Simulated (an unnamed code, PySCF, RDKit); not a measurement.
Noncovalent pair: H2O (SMILES O) (first 3 atoms) with CH5N (SMILES CN); geometry from B3LYP-D3(BJ)/def2-TZVP, rigid monomers moved along the line of their centres of mass till H2···N5 is 1.73 Å.
(charge 0, multiplicity 1):
| atom | x (Å) | y (Å) | z (Å) |
|---|---|---|---|
| O | 0.0363 | 0.4871 | 0.4608 |
| H | -0.3013 | 0.5275 | 1.3802 |
| H | -0.5208 | -0.1525 | 0.0081 |
| C | 0.3583 | -0.3631 | 3.6330 |
| N | -0.5765 | 0.6241 | 3.0815 |
| H | 1.3420 | -0.2032 | 3.1921 |
| H | 0.0314 | -1.3628 | 3.3457 |
| H | 0.4551 | -0.3326 | 4.7241 |
| H | -0.2966 | 1.5654 | 3.3318 |
| H | -1.5110 | 0.4854 | 3.4472 |

Interaction energies are E(AB) − E(A) − E(B) at the monomers' geometry in the complex; basis-set methods are counterpoise corrected. Rows marked so take none.

Correlated levels freeze the cores. CBS: X⁻³ extrapolation of the correlation energy, Hartree–Fock from the larger set. Rows in STO-3G carry no dispersion term and start afresh at each structure.

Programs: unnamed code; PySCF for STO-3G rows, the dispersion terms; RDKit for the force fields.

| level | interaction energy (kcal/mol) |
|---|---|
| MMFF94 | -5.38 |
| HF/STO-3G (no counterpoise) | -4.50 |
| PBE/def2-TZVPPD | -6.67 |
| B3LYP-D4/def2-TZVPPD | -6.78 |
| PBE0-D3(BJ)/def2-TZVPPD | -7.43 |
| wB97M-V/def2-TZVPPD | -6.30 |
| MP2/CBS(aug-cc-pVDZ, aug-cc-pVTZ) | -6.62 |
| SCS-MP2/aug-cc-pVDZ | [?] |
| MP2/CBS(aug-cc-pVDZ, aug-cc-pVTZ) + ΔCCSD(T)/aug-cc-pVDZ | -6.20 |

Task: Fill in the missing entries.

Result: 
- SCS-MP2/aug-cc-pVDZ, interaction energy (kcal/mol): -4.36
